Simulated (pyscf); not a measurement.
Four-centre exchange: H₂P–GeH₃ + water (H₂O) → HO–GeH₂–PH₂ + hydrogen (H₂)

Gas phase, singlet surface, charge 0. Bonds broken: Ge2–H5, O8–H9. Bonds formed: Ge2–O8, H5–H9. Structures and frequencies: ωB97X-D3(BJ)/def2-SVP in PySCF.

Transition state (Å):

```xyz
10

P     -1.4841    -1.3614     1.3089
Ge    -0.5470     0.5059     0.3446
H     -0.9624    -2.3099     0.3904
H     -2.7143    -1.1945     0.6130
H      0.3814    -0.5133    -1.0229
H     -1.5068     1.6390     0.8217
H      0.8421     0.9230     0.8500
O     -0.9882     1.0141    -1.5580
H     -0.1620     0.2126    -1.6441
H     -0.7835     1.9187    -1.8438
```

One imaginary mode, 1374i cm⁻¹; descent along it reached the two sides named.

```
bond    change  reactant side (Å)  saddle  product side
------  ------  -----------------  ------  ------------
Ge2–H5  breaks              1.648   1.942           4.3
O8–H9   breaks              0.963   1.154         2.419
Ge2–O8   forms                3.2   2.018         1.792
H5–H9    forms              2.352   1.099         0.763
```

Electronic energies relative to the separated reactants (kJ/mol):

| level | barrier | reaction energy | reverse barrier |
|---|---|---|---|
| ωB97X-D3(BJ)/def2-TZVP | 186.6 | -8.9 | 195.5 |
| PBE/def2-TZVP | 161.4 | -4.0 | 165.3 |
| r²SCAN/def2-TZVP | 170.1 | -10.5 | 180.6 |
| B3LYP-D3(BJ)/def2-TZVP | 180.7 | -7.9 | 188.6 |
| PBE0-D3(BJ)/def2-TZVP | 175.6 | -1.1 | 176.7 |
| M06-2X/def2-TZVP | 175.6 | -25.3 | 200.9 |
| ωB97M-D3(BJ)/def2-TZVP | 187.2 | -3.1 | 190.3 |
| HF/def2-TZVP | 260.0 | +0.7 | 259.3 |

With ωB97M-D3(BJ)/def2-TZVP energies and thermal terms (ideal gas, 1 atm, RRHO with modes under 100 cm⁻¹ raised to 100, one conformer, R ln 2 for chiral ones without a mode under 150 cm⁻¹), in kJ/mol:

```
T (K)    ΔH‡    ΔG‡     ΔH    ΔG
-----  -----  -----  -----  ----
298    178.2  222.3  -14.5  -6.8
600    178.7  267.1   -9.8  -0.7
900    181.7  310.8   -5.9  +2.9
1200   185.4  353.2   -2.9  +5.4
```

One saddle was located; it need not be the lowest between these sides. Elements up to Kr have no core potential and no relativistic terms here.
